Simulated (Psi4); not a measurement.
**C3H4F2 (SMILES C/C(F)=C\F) at wB97M-V/6-31G(d) (spherical functions)**

Aim: the energy change on altering one bond length of C3H4F2 at wB97M-V/6-31G* (spherical functions), from 2 runs. 

The calculation is run with Psi4 1.11.

1 further run of the same task is left out (set aside as unsound or not needed). Runs told in other sessions of the task aren't counted.

### Step 1. The structure to begin with

The species is C3H4F2 (9 atoms), meant as a singlet with charge 0. SMILES: `C/C(F)=C\F`. The shape is that of a PBE0-D4/def2-TZVP optimisation.

Bond lengths: C1–C2 1.476 Å, C2–F3 1.346 Å, C2–C4 1.323 Å, C4–F5 1.339 Å, C1–H6 1.089 Å, C1–H7 1.093 Å, C1–H8 1.093 Å, C4–H9 1.082 Å. Some angles: C1–C2–F3 114.4°, C1–C2–C4 128.4°, F3–C2–C4 117.1°, C2–C4–F5 120.9°, C2–C1–H6 110.3°, C2–C1–H7 110.4°, C2–C1–H8 110.3°, C2–C4–H9 124.5°, F5–C4–H9 114.6°, H6–C1–H7 109.0°.

### Step 2. The energy at wB97M-V/6-31G(d) (spherical functions)

run.py

```python
import psi4

psi4.set_memory('2200 MB')
psi4.set_num_threads(1)
psi4.core.set_output_file('psi4.out', False)

m = psi4.geometry("""
C     -0.083600    -0.905600    -0.707100
C      0.463600     0.193800     0.110900
F      1.803900     0.306600     0.067200
C     -0.190800     1.061800     0.864700
F     -1.525900     1.018200     0.962800
H     -1.168900    -0.934100    -0.623300
H      0.324300    -1.864700    -0.376800
H      0.189000    -0.770100    -1.757300
H      0.276900     1.847900     1.441900
symmetry c1
""")

psi4.set_options({
    'basis': '6-31G*',
    'puream': True,
    'e_convergence': 1e-09,
    'd_convergence': 1e-08,
    'scf_type': 'pk',
    'dft_radial_points': 99,
    'dft_spherical_points': 590,
})

energy_value = psi4.energy('wb97m-v')
print(f'total energy {energy_value:.8f} hartree = {energy_value * 27.211386:.5f} eV')
```

Command:

```
python run.py
```

psi4.out (excerpt; [...] marks lines left out):

```text
[...]
  Running in c1 symmetry.
[...]
  Nuclear repulsion =  172.975178843140895
[...]
  Multiplicity = 1
[...]
  Nalpha       = 20
  Nbeta        = 20
[...]
    Number of basis functions: 78
[...]
   @RKS iter   1:  -316.17197082895717   -5.56798e-01   5.35686e-03 DIIS/ADIIS
[...]
   @RKS iter  12:  -316.25693673678580   -1.47793e-12   8.85092e-09 DIIS
[...]
    Orbital Energies [Eh]
    ---------------------
    Doubly Occupied:
       1A    -24.919972     2A    -24.917992     3A    -10.436151
       4A    -10.423854     5A    -10.357371     6A     -1.351508
       7A     -1.346799     8A     -0.917893     9A     -0.831579
      10A     -0.702060    11A     -0.648008    12A     -0.626704
      13A     -0.589121    14A     -0.560024    15A     -0.552102
      16A     -0.512241    17A     -0.509956    18A     -0.497753
      19A     -0.457291    20A     -0.330222
[...]
  @RKS Final Energy:  -316.25693673678580
   => Energetics <=
    Nuclear Repulsion Energy =            172.9751788431408954
    One-Electron Energy =                -778.1120807839885174
    Two-Electron Energy =                 316.5368679383269068
    DFT Exchange-Correlation Energy =     -27.8181380734384618
    Empirical Dispersion Energy =           0.0000000000000000
    VV10 Nonlocal Energy =                  0.1612353391732754
    Total Energy =                       -316.2569367367858035
[...]
 Multipole Moments:
 ------------------------------------------------------------------------------------
     Multipole            Electronic (a.u.)      Nuclear  (a.u.)        Total (a.u.)
 ------------------------------------------------------------------------------------
 L = 1.  Multiply by 2.5417464519 to convert [e a0] to [Debye]
 Dipole X            :          0.7603529           -0.7884857           -0.0281329
 Dipole Y            :          3.3378214           -3.5230052           -0.1851837
 Dipole Z            :          2.5732799           -2.7174307           -0.1441509
 Magnitude           :                                                    0.2363555
[...]
```

On the terminal:

```text
total energy -316.25693674 hartree = -8605.78958 eV
```

Run time: 96 s. Hardware: 1 thread of AMD EPYC 9R45 (Zen 5), shared host; peak memory 1.5 GiB.

### Step 3. The distorted shape, same level

c3h4f2.xyz

```xyz
9
C3H4F2
C      0.014583    -1.035830    -0.820196
C      0.561783     0.063570    -0.002196
F      1.902083     0.176370    -0.045896
C     -0.190800     1.061800     0.864700
F     -1.525900     1.018200     0.962800
H     -1.070717    -1.064330    -0.736396
H      0.422483    -1.994930    -0.489896
H      0.287183    -0.900330    -1.870396
H      0.276900     1.847900     1.441900
```

run_ase.py

```python
import numpy as np
from ase.calculators.psi4 import Psi4
from ase.io import read

a = read('c3h4f2.xyz')
calc = Psi4(atoms=a, method='wb97m-v', basis='6-31G*', memory='2200MB', num_threads=1, charge=0, multiplicity=1, label='calc')
calc.psi4.set_options({'puream': True, 'e_convergence': 1e-09, 'd_convergence': 1e-08, 'scf_type': 'pk', 'dft_radial_points': 99, 'dft_spherical_points': 590})
a.calc = calc

print(f'energy: {a.get_potential_energy():.6f} eV')
```

Command:

```
python run_ase.py
```

calc.dat (excerpt; [...] marks lines left out):

```text
[...]
  Running in c1 symmetry.
[...]
  Nuclear repulsion =  167.020993078439261
[...]
  Multiplicity = 1
[...]
  Nalpha       = 20
  Nbeta        = 20
[...]
    Number of basis functions: 78
[...]
   @RKS iter   1:  -316.14264517164054   -7.98754e-01   5.31628e-03 ADIIS/DIIS
[...]
   @RKS iter  13:  -316.22460199865833   -6.82121e-13   2.27683e-09 DIIS
[...]
    Orbital Energies [Eh]
    ---------------------
    Doubly Occupied:
       1A    -24.925247     2A    -24.925177     3A    -10.461523
       4A    -10.446890     5A    -10.361304     6A     -1.353752
       7A     -1.350750     8A     -0.899069     9A     -0.809493
      10A     -0.708653    11A     -0.635543    12A     -0.620972
      13A     -0.584278    14A     -0.571280    15A     -0.556940
      16A     -0.521461    17A     -0.512633    18A     -0.499423
      19A     -0.447003    20A     -0.302569
[...]
  @RKS Final Energy:  -316.22460199865833
   => Energetics <=
    Nuclear Repulsion Energy =            167.0209930784392611
    One-Electron Energy =                -766.1848722028182692
    Two-Electron Energy =                 310.4994660900730423
    DFT Exchange-Correlation Energy =     -27.7217544854875655
    Empirical Dispersion Energy =           0.0000000000000000
    VV10 Nonlocal Energy =                  0.1615655211352230
    Total Energy =                       -316.2246019986583292
[...]
 Multipole Moments:
 ------------------------------------------------------------------------------------
     Multipole            Electronic (a.u.)      Nuclear  (a.u.)        Total (a.u.)
 ------------------------------------------------------------------------------------
 L = 1.  Multiply by 2.5417464519 to convert [e a0] to [Debye]
 Dipole X            :          0.6973343           -0.7128715           -0.0155372
 Dipole Y            :          3.4058074           -3.6232999           -0.2174925
 Dipole Z            :          2.6334877           -2.8045299           -0.1710423
 Magnitude           :                                                    0.2771279
[...]
```

On the terminal:

```text
energy: -8604.909715 eV
```

It took 1.8 min on 1 thread of AMD EPYC 9R45 (Zen 5), shared host; peak memory 1.5 GiB.

### Step 4. What came out

At wB97M-V/6-31G* (spherical functions):

| quantity | value |
| --- | --- |
| first shape: total energy | -316.25694 Eh |
| first shape: dipole moment | 0.60 D |
| first shape: HOMO energy | -8.99 eV |
| first shape: LUMO energy | 3.40 eV |
| first shape: HOMO–LUMO gap | 12.38 eV |
| distorted shape: total energy | -316.22460 Eh |
| distorted shape: dipole moment | 0.70 D |
| distorted shape: HOMO energy | -8.23 eV |
| distorted shape: LUMO energy | 2.33 eV |
| distorted shape: HOMO–LUMO gap | 10.56 eV |
| energy change with the C2–C4 bond stretched from 1.323 to 1.521 Å | 0.880 eV |

With the C2–C4 bond stretched from 1.323 to 1.521 Å the energy rises by 0.88 eV (84.9 kJ/mol). The first shape isn't relaxed at this level, so the change isn't measured from a minimum.
